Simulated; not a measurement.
## How far a parabola holds: energy against volume of zinc-blende AgI (metastable phase)

System: zinc-blende AgI (metastable phase). Method: BLYP (plane waves, PAW). Settings: plane-wave cutoff 520 eV, 10×10×10 k mesh, Fermi–Dirac smearing 0.01 eV, no spin polarisation, scalar-relativistic PAW data made under PBE. The cell has no free parameter but its volume, all volumes share cutoff and mesh, and the runs aren't spin-polarised. Energies are free energies at the run's smearing, counted from the lowest row; static lattice.

```csv
V (Å³/atom),E (meV/atom)
37.223,?
38.015,4.45
38.807,1.07
39.599,0.00
40.391,0.97
41.183,3.74
```

Using a parabola, estimate the missing E at V = 37.223 from the other rows, showing the fit.

With u = V - 39.6, the rows have u = -1.5850, -0.7930, -0.0010, 0.7910, 1.5830. Least squares gives E = -0.003 - 0.1887·u + 1.6329·u². Residuals (row less fit): 0.052, -0.103, 0.003, 0.101, -0.050; standard error 0.114 (degrees of freedom: 2). The fitted curve has its minimum at V = 39.7, where E = -0.01. Its curvature is d²E/dV² = 2 × 1.6329 meV/Å⁶, so B = V0·d²E/dV² × 0.1602 = 20.8 GPa. At the withheld row, u = -2.3770, so E = -0.003 - 0.1887 × (-2.3770) + 1.6329 × (-2.3770)² = 9.672 meV/atom. The calculation gives 10.45 meV/atom, 0.778 meV/atom above the prediction (7.4 % of the range of E in the table). The row lies outside the fitted rows, so this is an extrapolation. From the scatter of the fitted rows alone, a prediction at this place has a standard error of 0.270 meV/atom, so the miss is 2.9 times that.

The residuals are curvature that a parabola lacks, not noise. A solid that stiffens under compression and softens on expansion lies above the parabola at the compressed end and under it at the expanded end, as this row does. A third-order Birch-Murnaghan fit to the whole scan has B0 = 20.6 GPa. Only scans are tabulated whose curvature falls smoothly with volume, and where the parabola meets the shown rows within 5 % of their range and misses the end by 0.1 meV or more.

Note: the cell's volume is over a tenth larger than the published one for this phase. BLYP tends to overestimate the volumes of solids with heavy atoms.

Spin–orbit coupling is not included.
